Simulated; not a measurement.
Born–Oppenheimer molecular dynamics of H4OSi (6 atoms, charge 0, multiplicity 1). It starts at the highest image of a converged band. Of that band: Beside the main top the profile has a ripple of under 15 meV (maxima at images 1, 4), which may be a very shallow well or noise. Neighbouring images differ by up to 2.1 eV, so the band resolves the path poorly. A vibrational analysis at the climbing image gives one clearly imaginary mode, 1476i cm⁻¹: a first-order saddle point.

These are results of RKS B3LYP-D4/def2-SVP, not measurements.

```json
{
  "ensemble": "NVE (velocity Verlet)",
  "time step": "0.5 fs",
  "steps asked": "200",
  "starting velocities drawn for": "100 K",
  "seed": "3857"
}
```

First frame:

```xyz
6
Properties=species:S:1:pos:R:3
Si 0.160 0.043 -0.345
O 0.677 0.192 1.515
H 0.594 -0.662 1.974
H 1.515 0.009 0.550
H -0.715 1.246 -0.542
H -0.810 -1.110 -0.332
```

Problem. What does the run give?

Solution. The run went to its last step.

* steps done: 200
* time covered: 100 fs
* mean temperature over the second half: 3481 K
* spread of the potential energy over the second half: 74.3 meV per atom
* mean potential energy of the second half above the start: -291.6 meV per atom

The conserved energy stayed within 1.3 meV per atom of its start (net change -0.18 meV per atom), so the integration is sound. The kinetic energy rose, since the run started high on the potential surface and went downhill. A run of 0.1 ps of so small a system gives no equilibrium averages. The orbitals stay closed-shell, which can raise the energy where a bond breaks towards radicals; this wasn't checked here.

Problem. What happens to the structure?

Solution. Between its relaxed ends the band would form O2–H4 and break Si1–H4. These pairs go: O2–H4 1.29 → 2.69 Å, Si1–H4 1.62 → 1.56 Å. In the last frame they stand as before the step (other bonds may differ from the relaxed reactants and products). These pairs come and go: their bonding changes 6 times, last at 66 of 100 fs, so the outcome isn't settled. It ends as one piece, H4OSi. Pairs count as bonded within 1.25 times the sum of covalent radii (0.12 Å more for H–H). The details hang on the random start.

Problem. How do temperature and energy run in time?

Solution. 
```json
{"time (fs)": "0.0", "T (K)": "100", "potential energy less start (eV)": "0.000", "conserved less start (meV/atom)": "0.00"}
{"time (fs)": "3.0", "T (K)": "64", "potential energy less start (eV)": "0.019", "conserved less start (meV/atom)": "0.07"}
{"time (fs)": "6.0", "T (K)": "113", "potential energy less start (eV)": "-0.006", "conserved less start (meV/atom)": "0.10"}
{"time (fs)": "9.0", "T (K)": "396", "potential energy less start (eV)": "-0.152", "conserved less start (meV/atom)": "0.11"}
{"time (fs)": "12.0", "T (K)": "1410", "potential energy less start (eV)": "-0.676", "conserved less start (meV/atom)": "0.27"}
{"time (fs)": "15.0", "T (K)": "3782", "potential energy less start (eV)": "-1.905", "conserved less start (meV/atom)": "-0.18"}
{"time (fs)": "18.0", "T (K)": "5401", "potential energy less start (eV)": "-2.745", "conserved less start (meV/atom)": "-0.64"}
{"time (fs)": "21.0", "T (K)": "4620", "potential energy less start (eV)": "-2.338", "conserved less start (meV/atom)": "-0.27"}
{"time (fs)": "24.0", "T (K)": "3042", "potential energy less start (eV)": "-1.521", "conserved less start (meV/atom)": "0.01"}
{"time (fs)": "27.0", "T (K)": "1984", "potential energy less start (eV)": "-0.974", "conserved less start (meV/atom)": "0.05"}
{"time (fs)": "30.0", "T (K)": "1969", "potential energy less start (eV)": "-0.966", "conserved less start (meV/atom)": "0.01"}
{"time (fs)": "33.0", "T (K)": "2630", "potential energy less start (eV)": "-1.312", "conserved less start (meV/atom)": "-0.70"}
{"time (fs)": "36.0", "T (K)": "1994", "potential energy less start (eV)": "-0.976", "conserved less start (meV/atom)": "0.59"}
{"time (fs)": "39.0", "T (K)": "3341", "potential energy less start (eV)": "-1.681", "conserved less start (meV/atom)": "-0.85"}
{"time (fs)": "42.0", "T (K)": "2503", "potential energy less start (eV)": "-1.243", "conserved less start (meV/atom)": "-0.04"}
{"time (fs)": "45.0", "T (K)": "2176", "potential energy less start (eV)": "-1.072", "conserved less start (meV/atom)": "0.16"}
{"time (fs)": "48.0", "T (K)": "3679", "potential energy less start (eV)": "-1.851", "conserved less start (meV/atom)": "-0.13"}
{"time (fs)": "51.0", "T (K)": "5362", "potential energy less start (eV)": "-2.727", "conserved less start (meV/atom)": "-1.04"}
{"time (fs)": "54.0", "T (K)": "3353", "potential energy less start (eV)": "-1.678", "conserved less start (meV/atom)": "0.68"}
{"time (fs)": "57.0", "T (K)": "3448", "potential energy less start (eV)": "-1.736", "conserved less start (meV/atom)": "-0.84"}
{"time (fs)": "60.0", "T (K)": "2212", "potential energy less start (eV)": "-1.093", "conserved less start (meV/atom)": "-0.12"}
{"time (fs)": "63.0", "T (K)": "1460", "potential energy less start (eV)": "-0.701", "conserved less start (meV/atom)": "0.31"}
{"time (fs)": "66.0", "T (K)": "2932", "potential energy less start (eV)": "-1.466", "conserved less start (meV/atom)": "-0.28"}
{"time (fs)": "69.0", "T (K)": "4114", "potential energy less start (eV)": "-2.079", "conserved less start (meV/atom)": "-0.54"}
{"time (fs)": "72.0", "T (K)": "3750", "potential energy less start (eV)": "-1.886", "conserved less start (meV/atom)": "0.19"}
{"time (fs)": "75.0", "T (K)": "4274", "potential energy less start (eV)": "-2.161", "conserved less start (meV/atom)": "-0.42"}
{"time (fs)": "78.0", "T (K)": "4068", "potential energy less start (eV)": "-2.053", "conserved less start (meV/atom)": "-0.17"}
{"time (fs)": "81.0", "T (K)": "3535", "potential energy less start (eV)": "-1.777", "conserved less start (meV/atom)": "-0.08"}
{"time (fs)": "84.0", "T (K)": "3131", "potential energy less start (eV)": "-1.569", "conserved less start (meV/atom)": "-0.24"}
{"time (fs)": "87.0", "T (K)": "2466", "potential energy less start (eV)": "-1.223", "conserved less start (meV/atom)": "0.03"}
{"time (fs)": "90.0", "T (K)": "3264", "potential energy less start (eV)": "-1.637", "conserved less start (meV/atom)": "-0.28"}
{"time (fs)": "93.0", "T (K)": "4064", "potential energy less start (eV)": "-2.051", "conserved less start (meV/atom)": "-0.21"}
{"time (fs)": "96.0", "T (K)": "4128", "potential energy less start (eV)": "-2.084", "conserved less start (meV/atom)": "-0.27"}
{"time (fs)": "99.0", "T (K)": "3778", "potential energy less start (eV)": "-1.902", "conserved less start (meV/atom)": "-0.11"}
```

Time of the run: 4 min on 1 thread of AMD EPYC 7R43 64-Core Processor (Zen 3) (shared host), peak memory 0.11 GiB.
